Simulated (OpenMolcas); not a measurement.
# A workflow on BH3F− (SMILES [BH3-]F)

Aim: the energy (UHF/STO-3G), then a single-point energy (CASSCF(2,2)/STO-3G), then the energy (CASPT2(2,2)/STO-3G), then the energy (SC-NEVPT2(2,2)/STO-3G), then the energy (MRCI(2,2)/STO-3G) of BH3F−. 

The calculation is run with OpenMolcas 26.06.

3 further runs of the same task are left out: 1 for a known fault of the program, 1 that didn't finish, 1 set aside as unsound or not needed.

### Step 1. Starting point

BH3F−: 5 atoms, total charge -1, spin state singlet. SMILES: `[BH3-]F`. The B1–H3 distance was set to 3.068 Å, away from the relaxed value. At this shape a bond of the SMILES string is far longer than usual.

Bond lengths: B1–F2 1.447 Å, B1–H4 1.228 Å, B1–H5 1.228 Å. Angles: F2–B1–H4 108.4°, F2–B1–H5 108.4°, H4–B1–H5 110.5°.

### Step 2. A single-point energy at UHF/STO-3G (run 1)

Input file struct.xyz:

```xyz
5

B      1.511613    -0.323110    -0.966862
F      2.402913    -1.070300    -0.106002
H     -1.067340     0.264210     0.588100
H      1.272803    -1.003680    -1.960512
H      2.069453     0.723310    -1.286612
```

Input file step1.inp:

```
&GATEWAY
 BASLIB=$CurrDir
 COORD=struct.xyz
 BASIS=STO-3G
 GROUP=NoSym

&SEWARD

&SCF
 UHF
 CHARGE=-1
 SCRAMBLE=0.25
 PRORBITALS=1 1
```

The basis set STO-3G is read from a file made from the Basis Set Exchange's data (not shown).

On the command line:

```
$ export MOLCAS_MEM=1860
$ pymolcas step1.inp > step1.log
```

Log:

```text
--- Start Module: gateway ---
[...]
--- Stop Module: gateway /rc=_RC_ALL_IS_WELL_ ---
--- Start Module: seward ---
[...]
      Basis functions           13
--- Stop Module: seward /rc=_RC_ALL_IS_WELL_ ---
--- Start Module: scf ---
[...]
       Convergence after  17 Iterations
[...]
::    Total SCF energy                               -123.8412864908
[...]
      Total spin, S                                     0.5996418193
[...]
      Total electronic charge=   18.000000
      Total            charge=   -1.000000
[...]
      Dipole Moment (debye):
      Origin of the operator (angstrom)=    1.9553   -0.7238   -0.4644
                   X=  1.0854E+00               Y= -1.3440E+00               Z=  2.1584E+00           Total=  2.7647E+00
      Center of Charge (angstrom)
[...]
--- Stop Module: scf /rc=_RC_ALL_IS_WELL_ ---
[...]
```

Run time: 1.8 s. Hardware: 1 thread of Arm Neoverse V1, shared host; peak memory 0.37 GiB.

### Step 3. A single-point energy at CASSCF(2,2)/STO-3G (run 2)

struct.xyz is that of step 2.

Input file step2.inp:

```
>>> EXPORT MOLCAS_PRINT=2

&gateway
 baslib=$CurrDir
 coord=struct.xyz
 basis=STO-3G
 group=NoSym

&seward

&rasscf
 fileorb=$CurrDir/step1.UnaOrb
 spin=1
 nactel=2 0 0
 inactive=8
 ras2=2
 orblisting=Nothing
```

The basis set STO-3G is read from a file made from the Basis Set Exchange's data (not shown).

On the command line:

```
$ export MOLCAS_MEM=1860
$ pymolcas step2.inp > step2.log
```

Log:

```text
--- Start Module: gateway ---
[...]
--- Stop Module: gateway /rc=_RC_ALL_IS_WELL_ ---
--- Start Module: seward ---
[...]
      Basis functions           13
--- Stop Module: seward /rc=_RC_ALL_IS_WELL_ ---
--- Start Module: rasscf ---
[...]
      Number of active orbitals                  2
[...]
      Spin quantum number                      0.0
[...]
      Active orbitals                            2
[...]
      Number of CSFs                             3
[...]
      Number of root(s) required                 1
[...]
      Convergence after  8 iterations
[...]
      printout of CI-coefficients larger than  0.05 for root  1
      energy=    -123.845938
      conf/sym  11     Coeff  Weight
             1  20  -0.83807 0.70236
             3  02   0.54557 0.29764
      Natural orbitals and occupation numbers for root  1
      sym 1:   1.404711   0.595289
      ************************************************************************************************************************
      *                                                    Final results                                                     *
[...]
::    RASSCF root number  1 Total energy:   -123.84593847
[...]
      Total electronic charge=   18.000000
      Total            charge=   -1.000000
[...]
      Dipole Moment (debye):
      Origin of the operator (angstrom)=    1.9553   -0.7238   -0.4644
                   X=  1.4592E+00               Y= -1.4327E+00               Z=  1.9422E+00           Total=  2.8203E+00
      Center of Charge (angstrom)
[...]
--- Stop Module: rasscf /rc=_RC_ALL_IS_WELL_ ---
[...]
```

It took 1.6 s on 1 thread of Arm Neoverse V1, shared host; peak memory 0.37 GiB.

### Step 4. The energy at CASPT2(2,2)/STO-3G (run 3)

struct.xyz is that of step 3.

Input file step3.inp:

```
&gateway
baslib = $CurrDir
coord = struct.xyz
basis = STO-3G
group = NoSym
&seward
&rasscf
fileorb = $CurrDir/step2.RasOrb
spin = 1
nactel = 2 0 0
inactive = 8
ras2 = 2
orblisting = Nothing
&caspt2
imaginary = 0.1
frozen = 2
```

The basis set STO-3G is read from a file made from the Basis Set Exchange's data (not shown).

On the command line:

```
$ export MOLCAS_MEM=1860
$ pymolcas step3.inp > step3.log
```

Log:

```text
--- Start Module: gateway ---
[...]
--- Stop Module: gateway /rc=_RC_ALL_IS_WELL_ ---
[...]
      Basis functions           13
[...]
--- Start Module: rasscf ---
[...]
      Number of active orbitals                  2
[...]
      Spin quantum number                      0.0
[...]
      Active orbitals                            2
[...]
      Number of CSFs                             3
[...]
      Number of root(s) required                 1
[...]
      Convergence after  4 iterations
[...]
      printout of CI-coefficients larger than  0.05 for root  1
      energy=    -123.845938
      conf/sym  11     Coeff  Weight
             1  20  -0.83807 0.70236
             3  02   0.54557 0.29764
      Natural orbitals and occupation numbers for root  1
      sym 1:   1.404711   0.595289
      ************************************************************************************************************************
      *                                                    Final results                                                     *
[...]
::    RASSCF root number  1 Total energy:   -123.84593847
[...]
      Total electronic charge=   18.000000
      Total            charge=   -1.000000
[...]
      Dipole Moment (debye):
      Origin of the operator (angstrom)=    1.9553   -0.7238   -0.4644
                   X=  1.4592E+00               Y= -1.4327E+00               Z=  1.9422E+00           Total=  2.8203E+00
      Center of Charge (angstrom)
[...]
--- Stop Module: rasscf /rc=_RC_ALL_IS_WELL_ ---
--- Start Module: caspt2 ---
[...]
      E2 (Variational):          -0.0466946802
      Total energy:            -123.8926331546
[...]
      Reference weight:           0.97954
[...]
::    CASPT2 Root  1     Total energy:   -123.89263315
[...]
--- Stop Module: caspt2 /rc=_RC_ALL_IS_WELL_ ---
[...]
```

Run time: 1.7 s. Hardware: 1 thread of Arm Neoverse V1, shared host; peak memory 0.37 GiB.

### Step 5. The energy at SC-NEVPT2(2,2)/STO-3G (run 4)

struct.xyz is that of step 4.

Input file step4.input:

```
&GATEWAY
 BasLib=$CurrDir
 Coord=struct.xyz
 Basis=STO-3G
 Group=NoSym

&SEWARD

&RASSCF
 FileOrb=$CurrDir/step2.RasOrb
 Spin=1
 Nactel=2 0 0
 Inactive=8
 Ras2=2
 OrbListing=Nothing

&CASPT2
 SC-NEVPT2
 Frozen=2
```

The basis set STO-3G is read from a file made from the Basis Set Exchange's data (not shown).

On the command line:

```
$ export MOLCAS_MEM=1860
$ pymolcas step4.input > step4.log
```

Log:

```text
--- Start Module: gateway ---
[...]
--- Stop Module: gateway /rc=_RC_ALL_IS_WELL_ ---
[...]
      Basis functions           13
[...]
--- Start Module: rasscf ---
[...]
      Number of active orbitals                  2
[...]
      Spin quantum number                      0.0
[...]
      Active orbitals                            2
[...]
      Number of CSFs                             3
[...]
      Number of root(s) required                 1
[...]
      Convergence after  4 iterations
[...]
      printout of CI-coefficients larger than  0.05 for root  1
      energy=    -123.845938
      conf/sym  11     Coeff  Weight
             1  20  -0.83807 0.70236
             3  02   0.54557 0.29764
      Natural orbitals and occupation numbers for root  1
      sym 1:   1.404711   0.595289
      ************************************************************************************************************************
      *                                                    Final results                                                     *
[...]
::    RASSCF root number  1 Total energy:   -123.84593847
[...]
      Total electronic charge=   18.000000
      Total            charge=   -1.000000
[...]
      Dipole Moment (debye):
      Origin of the operator (angstrom)=    1.9553   -0.7238   -0.4644
                   X=  1.4592E+00               Y= -1.4327E+00               Z=  1.9422E+00           Total=  2.8203E+00
      Center of Charge (angstrom)
[...]
--- Stop Module: rasscf /rc=_RC_ALL_IS_WELL_ ---
--- Start Module: caspt2 ---
[...]
      E2 (Variational):          -0.0456422712
[...]
      E2 (Variational):          -0.0456071174
      Total energy:            -123.8915455918
[...]
      Reference weight:           0.98076
[...]
::    SC-NEVPT2 Root  1     Total energy:   -123.89154559
[...]
--- Stop Module: caspt2 /rc=_RC_ALL_IS_WELL_ ---
[...]
```

Run time: 1.6 s. Hardware: 1 thread of Arm Neoverse V1, shared host; peak memory 0.37 GiB.

### Step 6. The energy at MRCI(2,2)/STO-3G (run 5)

struct.xyz is that of step 5.

Input file step5.inp:

```
* BFH3 MRCI

&GATEWAY
  BasLib=$CurrDir
  Coord=struct.xyz
  Basis=STO-3G
  Group=NoSym

&SEWARD

&RASSCF
  FileOrb=$CurrDir/step2.RasOrb
  Spin=1
  Nactel=2 0 0
  Inactive=8
  Ras2=2
  OrbListing=Nothing

&MOTRA
  LumOrb
  Frozen=2

&GUGA
  Electrons=14
  Spin=1
  Inactive=6
  Active=2
  CIAll=1

&MRCI
  SDCI
```

The basis set STO-3G is read from a file made from the Basis Set Exchange's data (not shown).

On the command line:

```
$ export MOLCAS_MEM=1860
$ pymolcas step5.inp > step5.log
```

Log:

```text
--- Start Module: gateway ---
[...]
--- Stop Module: gateway /rc=_RC_ALL_IS_WELL_ ---
[...]
      Basis functions           13
[...]
      Number of active orbitals                  2
[...]
      Spin quantum number                      0.0
[...]
      Active orbitals                            2
[...]
      Number of CSFs                             3
[...]
      Number of root(s) required                 1
[...]
      Convergence after  4 iterations
[...]
      printout of CI-coefficients larger than  0.05 for root  1
      energy=    -123.845938
      conf/sym  11     Coeff  Weight
             1  20  -0.83807 0.70236
             3  02   0.54557 0.29764
      Natural orbitals and occupation numbers for root  1
      sym 1:   1.404711   0.595289
      ************************************************************************************************************************
      *                                                    Final results                                                     *
[...]
::    RASSCF root number  1 Total energy:   -123.84593847
[...]
      Dipole Moment (debye):
      Origin of the operator (angstrom)=    1.9553   -0.7238   -0.4644
                   X=  1.4592E+00               Y= -1.4327E+00               Z=  1.9422E+00           Total=  2.8203E+00
      Center of Charge (angstrom)
[...]
--- Start Module: guga ---
[...]
--- Stop Module: guga /rc=_RC_ALL_IS_WELL_ ---
[...]
       (But an ACPF correction will be computed)
       USE THE DEFAULT ACPF G-VALUE GFAC=  0.14285714285714285
[...]
                      CI ENERGY:  -123.90807681
[...]
                ACPF CORRECTION:    -0.00217357
[...]
      Total electronic charge=   18.000000
      Total            charge=   -1.000000
[...]
     ACPF CORRECTION:     -0.00217357
[...]
  CI State   1     Total energy:   -123.90807681     QDav:     -0.00255070     QACPF:     -0.00217357
[...]
```

It took 1.8 s on 1 thread of Arm Neoverse V1, shared host; peak memory 0.37 GiB.

### Step 7. Outcome

```
                                                                quantity          value
                                         run 1, UHF/STO-3G: total energy  -123.84129 Eh
                                          run 1, UHF/STO-3G: HOMO energy        3.49 eV
                                          run 1, UHF/STO-3G: LUMO energy       12.71 eV
run 1, UHF/STO-3G: HOMO–LUMO gap (to an unbound level, set by the basis)        9.22 eV
                                                 run 1, UHF/STO-3G: ⟨S²⟩          0.959
                                 run 2, CASSCF(2,2)/STO-3G: total energy  -123.84594 Eh
                                 run 3, CASPT2(2,2)/STO-3G: total energy  -123.89263 Eh
                              run 4, SC-NEVPT2(2,2)/STO-3G: total energy  -123.89155 Eh
                                   run 5, MRCI(2,2)/STO-3G: total energy  -123.90808 Eh
```

In words: ⟨S²⟩ (run 1, UHF/STO-3G) is 0.96 where a pure singlet has 0.00: the reference is spin-contaminated. The HOMO (run 1, UHF/STO-3G) lies at positive energy, 3.49 eV: the electron is unbound at this level or held by a compact basis; values depend on the basis. Mulliken charges (run 2, CASSCF(2,2)/STO-3G) run from -0.36 on F2 to -0.06 on H3; they depend strongly on the basis. Mulliken charges (run 3, CASPT2(2,2)/STO-3G) of the CASSCF density run from -0.36 on F2 to -0.06 on H3; they depend strongly on the basis. Mulliken charges (run 4, SC-NEVPT2(2,2)/STO-3G) of the CASSCF density run from -0.36 on F2 to -0.06 on H3.
